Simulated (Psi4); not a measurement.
**PBE0/6-31G (sweep point 3) run of MgH2 (SMILES [H][Mg][H])**

What is the energy change on altering one bond length of MgH2 at PBE0/6-31G (sweep point 3)? 

The results are computed with Psi4 1.11.

## (1) The structure to begin with

MgH2: 3 atoms, total charge 0, spin state singlet. As SMILES, `[H][Mg][H]`. Geometry: a GFN2-xTB relaxation, a rough one for these elements and not checked as a minimum.

Bond lengths: Mg1–H2 1.630 Å, Mg1–H3 1.633 Å. Angles: H2–Mg1–H3 179.9°.

## (2) The energy at PBE0/6-31G (sweep point 3)

job.inp

```
memory 1600 mb

molecule molecule1 {
  0 1
  Mg     0.000850     0.000480     0.000960
  H     -0.017730    -0.021700     1.630720
  H      0.016880     0.021220    -1.631680
  units angstrom
  symmetry c1
}

set {
  basis                6-31G
  reference            rks
  puream               true
  scf_type             pk
  dft_radial_points    99
  dft_spherical_points 590
}

energy("pbe0")
print_variables()
```

Started as:

```bash
$ psi4 job.inp job.out -n 1
```

job.out:

```text
Psi4 1.11 release

   => Loading Basis Set <=

    Name: 6-31G
    Role: ORBITAL
    Keyword: BASIS

         ---------------------------------------------------------
                                   SCF
                              RKS Reference
                        1 Threads,   1525 MiB Core
         ---------------------------------------------------------

  ==> Geometry <==

    Molecular point group: c1
    Full point group: Cs

    Geometry (in Angstrom), charge = 0, multiplicity = 1:

       Center              X                  Y                   Z               Mass
    ------------   -----------------  -----------------  -----------------  -----------------
         MG          -0.000113510812     0.000111635140     0.000000000000    23.985041697000
         H            0.027032431566     1.629902396009     0.000000000000     1.007825032230
         H           -0.024331008740    -1.632559180087    -0.000000000000     1.007825032230

  Running in c1 symmetry.

  Rotational constants: A = 4101794.41764  B =      3.14226  C =      3.14226 [cm^-1]
  Rotational constants: A = 122968703067.47380  B =  94202.69061  C =  94202.61845 [MHz]
  Nuclear repulsion =    7.946907075330554

  Charge       = 0
  Multiplicity = 1
  Electrons    = 14
  Nalpha       = 7
  Nbeta        = 7

  ==> Algorithm <==

  SCF Algorithm Type is PK.
  DIIS enabled.
  MOM disabled.
  Fractional occupation disabled.
  Guess Type is SAD.
  Energy threshold   = 1.00e-06
  Density threshold  = 1.00e-06
  Integral threshold = 1.00e-12

  ==> Primary Basis <==

  Basis Set: 6-31G
    Blend: 6-31G
    Number of shells: 11
    Number of basis functions: 17
    Number of Cartesian functions: 17
    Spherical Harmonics?: true
    Max angular momentum: 1

  ==> DFT Potential <==

   => LibXC <=

    Version 7.1.2

   => Composite Functional: PBE0 <=

    PBE0 Hyb-GGA Exchange-Correlation Functional

    Deriv               =              1
    GGA                 =           TRUE
    Meta                =          FALSE

    Exchange Hybrid     =           TRUE
    MP2 Hybrid          =          FALSE

   => Exchange Functionals <=

    0.7500   Perdew, Burke & Ernzerhof

   => Exact (HF) Exchange <=

    0.2500               HF

   => Correlation Functionals <=

    1.0000   Perdew, Burke & Ernzerhof

   => LibXC Density Thresholds  <==

    XC_HYB_GGA_XC_PBEH:  1.00E-15

   => Molecular Quadrature <=

    Radial Scheme          =       TREUTLER
    Pruning Scheme         =           NONE
    Nuclear Scheme         =       TREUTLER

    Blocking Scheme        =         OCTREE
    BS radius alpha        =              1
    Pruning alpha          =              1
    Radial Points          =             99
    Spherical Points       =            590
    Total Points           =         167300
    Total Blocks           =           1297
    Max Points             =            256
    Max Functions          =             17
    Weights Tolerance      =       1.00E-15

  ==> Integral Setup <==

  Using in-core PK algorithm.
   Calculation information:
      Number of atoms:                   3
      Number of AO shells:              11
      Number of primitives:             34
      Number of atomic orbitals:        17
      Number of basis functions:        17

      Integral cutoff                 1.00e-12
      Number of threads:                 1

  Performing in-core PK
  Using 23562 doubles for integral storage.
  We computed 2211 shell quartets total.
  Whereas there are 2211 unique shell quartets.

  ==> DiskJK: Disk-Based J/K Matrices <==

    J tasked:                  Yes
    K tasked:                  Yes
    wK tasked:                  No
    Memory [MiB]:             1065
    Schwarz Cutoff:          1E-12

  Cached 100.0% of DFT collocation blocks in 0.077 [GiB].

  Minimum eigenvalue in the overlap matrix is 7.0836944792E-02.
  Reciprocal condition number of the overlap matrix is 2.3830854037E-02.
    Using symmetric orthogonalization.

  ==> Pre-Iterations <==

  SCF Guess: Superposition of Atomic Densities via on-the-fly atomic UHF (no occupation information).

   -------------------------
    Irrep   Nso     Nmo
   -------------------------
     A         17      17
   -------------------------
    Total      17      17
   -------------------------

  ==> Iterations <==

                        Total Energy        Delta E     RMS |[F,P]|

   @RKS iter SAD:  -200.73222061037609   -2.00732e+02   0.00000e+00
   @RKS iter   1:  -201.07237138248237   -3.40151e-01   9.27465e-03 DIIS/ADIIS
   @RKS iter   2:  -201.09494381493604   -2.25724e-02   3.10648e-03 DIIS/ADIIS
   @RKS iter   3:  -201.09810408802088   -3.16027e-03   1.96570e-04 DIIS/ADIIS
   @RKS iter   4:  -201.09811456555752   -1.04775e-05   3.46073e-06 DIIS
   @RKS iter   5:  -201.09811456950422   -3.94670e-09   9.21684e-07 DIIS
  Energy and wave function converged.

  ==> Post-Iterations <==

   Electrons on quadrature grid:
      Ntotal   =   13.9999999922 ; deviation = -7.829e-09

    Orbital Energies [Eh]
    ---------------------

    Doubly Occupied:

       1A    -46.915010     2A     -3.152639     3A     -1.876124
       4A     -1.876124     5A     -1.870613     6A     -0.320744
       7A     -0.271452

    Virtual:

       8A     -0.022573     9A     -0.022573    10A      0.017310
      11A      0.098138    12A      0.120969    13A      0.178437
      14A      0.178437    15A      0.321872    16A      0.969723
      17A      1.049526

    Final Occupation by Irrep:
              A
    DOCC [     7 ]
    NA   [     7 ]
    NB   [     7 ]

  @RKS Final Energy:  -201.09811456950422

   => Energetics <=

    Nuclear Repulsion Energy =              7.9469070753305537
    One-Electron Energy =                -296.3474216409417181
    Two-Electron Energy =                 100.2313993150693676
    DFT Exchange-Correlation Energy =     -12.9289993189624326
    Empirical Dispersion Energy =           0.0000000000000000
    VV10 Nonlocal Energy =                  0.0000000000000000
    Total Energy =                       -201.0981145695042187

Computation Completed

Properties will be evaluated at   0.000000,   0.000000,   0.000000 [a0]

Properties computed using the SCF density matrix

 Multipole Moments:

 ------------------------------------------------------------------------------------
     Multipole            Electronic (a.u.)      Nuclear  (a.u.)        Total (a.u.)
 ------------------------------------------------------------------------------------

 L = 1.  Multiply by 2.5417464519 to convert [e a0] to [Debye]
 Dipole X            :         -0.0049512            0.0025309           -0.0024203
 Dipole Y            :          0.0045476           -0.0024891            0.0020585
 Dipole Z            :          0.0000000           -0.0000000            0.0000000
 Magnitude           :                                                    0.0031773

 ------------------------------------------------------------------------------------

	total time  =          1 seconds =       0.02 minutes

  Variable Map:
  ----------------------------------------------------------------------------
  "CURRENT ENERGY"              =>    -201.098114569504
  "CURRENT REFERENCE ENERGY"    =>    -201.098114569504
  "DD SOLVATION ENERGY"         =>       0.000000000000
  "DFT FUNCTIONAL TOTAL ENERGY" =>    -201.098114569504
  "DFT TOTAL ENERGY"            =>    -201.098114569504
  "DFT VV10 ENERGY"             =>       0.000000000000
  "DFT XC ENERGY"               =>     -12.928999318962
  "GRID ELECTRONS ALPHA"        =>       6.999999996085
  "GRID ELECTRONS BETA"         =>       6.999999996085
  "GRID ELECTRONS TOTAL"        =>      13.999999992171
  "NUCLEAR REPULSION ENERGY"    =>       7.946907075331
  "ONE-ELECTRON ENERGY"         =>    -296.347421640942
  "PCM POLARIZATION ENERGY"     =>       0.000000000000
  "PE ENERGY"                   =>       0.000000000000
  "SCF ITERATION ENERGY"        =>    -201.098114569504
  "SCF ITERATIONS"              =>       5.000000000000
  "SCF TOTAL ENERGY"            =>    -201.098114569504
  "TWO-ELECTRON ENERGY"         =>     100.231399315069
  "XC GRID RADIAL POINTS"       =>      99.000000000000
  "XC GRID SPHERICAL POINTS"    =>     590.000000000000
  "XC GRID TOTAL POINTS"        =>  167300.000000000000

  Array Variable Map:
  ----------------------------------------------------------------------------
  "CURRENT DIPOLE"              =>      -0.002420286628 ... 0.000000000000 1 by 3
  "SCF DIPOLE"                  =>      -0.002420286628 ... 0.000000000000 1 by 3
  "SCF TOTAL ENERGIES"          =>    -200.732220610376 ... -201.098114569504 1 by 6

    Psi4 run time: 0:00:01.22
```

It took 1.9 s on 1 thread of AMD EPYC 9R45 (Zen 5), shared host; peak memory 0.29 GiB.

## (3) The distorted shape, same level

h2mg.in

```
memory 1600 MB

molecule system {
  0 1
  Mg     0.015714     0.018224    -1.302818
  H     -0.017730    -0.021700     1.630720
  H      0.031744     0.038964    -2.935458
  units angstrom
  symmetry c1
}

set basis 6-31G
set puream true
set scf_type pk
set dft_radial_points 99
set dft_spherical_points 590

e_tot = energy("pbe0")
```

Started as:

```bash
$ psi4 h2mg.in h2mg.out -n 1
```

h2mg.out:

```text
Psi4 1.11 release

   => Loading Basis Set <=

    Name: 6-31G
    Role: ORBITAL
    Keyword: BASIS

         ---------------------------------------------------------
                                   SCF
                              RKS Reference
                        1 Threads,   1525 MiB Core
         ---------------------------------------------------------

  ==> Geometry <==

    Molecular point group: c1
    Full point group: Cs

    Geometry (in Angstrom), charge = 0, multiplicity = 1:

       Center              X                  Y                   Z               Mass
    ------------   -----------------  -----------------  -----------------  -----------------
         MG          -0.000955294792    -0.050425670309    -0.000000000000    23.985041697000
         H            0.047908022602     2.883167689475     0.000000000000     1.007825032230
         H           -0.025173138395    -1.683096480408    -0.000000000000     1.007825032230

  Running in c1 symmetry.

  Rotational constants: A = 2665335.94060  B =      1.49227  C =      1.49227 [cm^-1]
  Rotational constants: A = 79904761302.89204  B =  44737.11393  C =  44737.08888 [MHz]
  Nuclear repulsion =    6.169179763085853

  Charge       = 0
  Multiplicity = 1
  Electrons    = 14
  Nalpha       = 7
  Nbeta        = 7

  ==> Algorithm <==

  SCF Algorithm Type is PK.
  DIIS enabled.
  MOM disabled.
  Fractional occupation disabled.
  Guess Type is SAD.
  Energy threshold   = 1.00e-06
  Density threshold  = 1.00e-06
  Integral threshold = 1.00e-12

  ==> Primary Basis <==

  Basis Set: 6-31G
    Blend: 6-31G
    Number of shells: 11
    Number of basis functions: 17
    Number of Cartesian functions: 17
    Spherical Harmonics?: true
    Max angular momentum: 1

  ==> DFT Potential <==

   => LibXC <=

    Version 7.1.2

   => Composite Functional: PBE0 <=

    PBE0 Hyb-GGA Exchange-Correlation Functional

    Deriv               =              1
    GGA                 =           TRUE
    Meta                =          FALSE

    Exchange Hybrid     =           TRUE
    MP2 Hybrid          =          FALSE

   => Exchange Functionals <=

    0.7500   Perdew, Burke & Ernzerhof

   => Exact (HF) Exchange <=

    0.2500               HF

   => Correlation Functionals <=

    1.0000   Perdew, Burke & Ernzerhof

   => LibXC Density Thresholds  <==

    XC_HYB_GGA_XC_PBEH:  1.00E-15

   => Molecular Quadrature <=

    Radial Scheme          =       TREUTLER
    Pruning Scheme         =           NONE
    Nuclear Scheme         =       TREUTLER

    Blocking Scheme        =         OCTREE
    BS radius alpha        =              1
    Pruning alpha          =              1
    Radial Points          =             99
    Spherical Points       =            590
    Total Points           =         167872
    Total Blocks           =           1320
    Max Points             =            256
    Max Functions          =             17
    Weights Tolerance      =       1.00E-15

  ==> Integral Setup <==

  Using in-core PK algorithm.
   Calculation information:
      Number of atoms:                   3
      Number of AO shells:              11
      Number of primitives:             34
      Number of atomic orbitals:        17
      Number of basis functions:        17

      Integral cutoff                 1.00e-12
      Number of threads:                 1

  Performing in-core PK
  Using 23562 doubles for integral storage.
  We computed 2179 shell quartets total.
  Whereas there are 2211 unique shell quartets.

  ==> DiskJK: Disk-Based J/K Matrices <==

    J tasked:                  Yes
    K tasked:                  Yes
    wK tasked:                  No
    Memory [MiB]:             1068
    Schwarz Cutoff:          1E-12

  Cached 100.0% of DFT collocation blocks in 0.074 [GiB].

  Minimum eigenvalue in the overlap matrix is 1.0753852410E-01.
  Reciprocal condition number of the overlap matrix is 3.6220964210E-02.
    Using symmetric orthogonalization.

  ==> Pre-Iterations <==

  SCF Guess: Superposition of Atomic Densities via on-the-fly atomic UHF (no occupation information).

   -------------------------
    Irrep   Nso     Nmo
   -------------------------
     A         17      17
   -------------------------
    Total      17      17
   -------------------------

  ==> Iterations <==

                        Total Energy        Delta E     RMS |[F,P]|

   @RKS iter SAD:  -200.66793968840059   -2.00668e+02   0.00000e+00
   @RKS iter   1:  -200.98570418182356   -3.17764e-01   9.28093e-03 ADIIS/DIIS
   @RKS iter   2:  -200.96940712621210    1.62971e-02   9.21294e-03 ADIIS/DIIS
   @RKS iter   3:  -201.01705475104089   -4.76476e-02   2.99196e-03 ADIIS/DIIS
   @RKS iter   4:  -201.02191375990051   -4.85901e-03   2.73002e-04 ADIIS/DIIS
   @RKS iter   5:  -201.02194163310273   -2.78732e-05   1.93526e-05 DIIS
   @RKS iter   6:  -201.02194177907236   -1.45970e-07   7.32024e-06 DIIS
   @RKS iter   7:  -201.02194180202025   -2.29479e-08   6.00340e-07 DIIS
  Energy and wave function converged.

  ==> Post-Iterations <==

   Electrons on quadrature grid:
      Ntotal   =   14.0000000188 ; deviation = 1.876e-08

    Orbital Energies [Eh]
    ---------------------

    Doubly Occupied:

       1A    -46.986425     2A     -3.213080     3A     -1.936362
       4A     -1.936362     5A     -1.931588     6A     -0.331793
       7A     -0.219366

    Virtual:

       8A     -0.073092     9A     -0.042589    10A     -0.042588
      11A      0.073413    12A      0.137735    13A      0.157562
      14A      0.157562    15A      0.180724    16A      0.914498
      17A      1.020119

    Final Occupation by Irrep:
              A
    DOCC [     7 ]
    NA   [     7 ]
    NB   [     7 ]

  @RKS Final Energy:  -201.02194180202025

   => Energetics <=

    Nuclear Repulsion Energy =              6.1691797630858529
    One-Electron Energy =                -292.1587893908050546
    Two-Electron Energy =                  97.8051648313336699
    DFT Exchange-Correlation Energy =     -12.8374970056347504
    Empirical Dispersion Energy =           0.0000000000000000
    VV10 Nonlocal Energy =                  0.0000000000000000
    Total Energy =                       -201.0219418020202511

Computation Completed

Properties will be evaluated at   0.000000,   0.000000,   0.000000 [a0]

Properties computed using the SCF density matrix

 Multipole Moments:

 ------------------------------------------------------------------------------------
     Multipole            Electronic (a.u.)      Nuclear  (a.u.)        Total (a.u.)
 ------------------------------------------------------------------------------------

 L = 1.  Multiply by 2.5417464519 to convert [e a0] to [Debye]
 Dipole X            :         -0.0388995            0.0212998           -0.0175998
 Dipole Y            :         -2.0651542            1.1243174           -0.9408367
 Dipole Z            :         -0.0000000            0.0000000           -0.0000000
 Magnitude           :                                                    0.9410013

 ------------------------------------------------------------------------------------

	total time  =          1 seconds =       0.02 minutes

    Psi4 run time: 0:00:01.39
```

Run time: 2.1 s. Hardware: 1 thread of AMD EPYC 9R45 (Zen 5), shared host; peak memory 0.28 GiB.

## (4) Summary of results

At PBE0/6-31G (sweep point 3):

| quantity | value |
| --- | --- |
| first shape: total energy | -201.09811 Eh |
| first shape: dipole moment | 0.01 D |
| first shape: HOMO energy | -7.39 eV |
| first shape: LUMO energy | -0.61 eV |
| first shape: HOMO–LUMO gap | 6.77 eV |
| distorted shape: total energy | -201.02194 Eh |
| distorted shape: dipole moment | 2.39 D |
| distorted shape: HOMO energy | -5.97 eV |
| distorted shape: LUMO energy | -1.99 eV |
| distorted shape: HOMO–LUMO gap | 3.98 eV |
| energy change with the Mg1–H2 bond stretched from 1.630 to 2.934 Å | 2.073 eV |

**Reading.** One bond (distorted shape) is far stretched, which a spin-restricted single reference describes badly; a broken-symmetry solution may lie lower. With the Mg1–H2 bond stretched from 1.630 to 2.934 Å the energy rises by 2.07 eV (200 kJ/mol). The first shape isn't relaxed at this level, so the change isn't measured from a minimum. A restricted reference can't describe the breaking bond well at this length.
